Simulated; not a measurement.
Pulling on the C1–F2 bond in CF (multiplicity 2 held). Energies count from the point at 1.275 Å.


U- levels take the lowest unrestricted solution at each point, which mixes spins at long bonds. Active spaces are followed from rest. Curves can end on different states.

Cores are frozen in the correlated methods.

Run with an electronic-structure code (Gaussian orbitals). Values without a source in brackets are computed.

Give the energy at R = 5.102 Å at the level U-SCS-MP2/cc-pVTZ.

129.5 kcal/mol

Estimate the energy at R = 5.102 Å that U-CCSD(T)/cc-pVTZ returns for this input.

127.6 kcal/mol

What is the computed energy at R = 5.102 Å (FIC-MRCISD+Q on CASSCF(11,8)/cc-pVTZ)?

125.7 kcal/mol

Doubts at one or more of the structures used: a spin-contaminated determinant (U-SCS-MP2/cc-pVTZ, U-CCSD(T)/cc-pVTZ).

The program is an electronic-structure code.
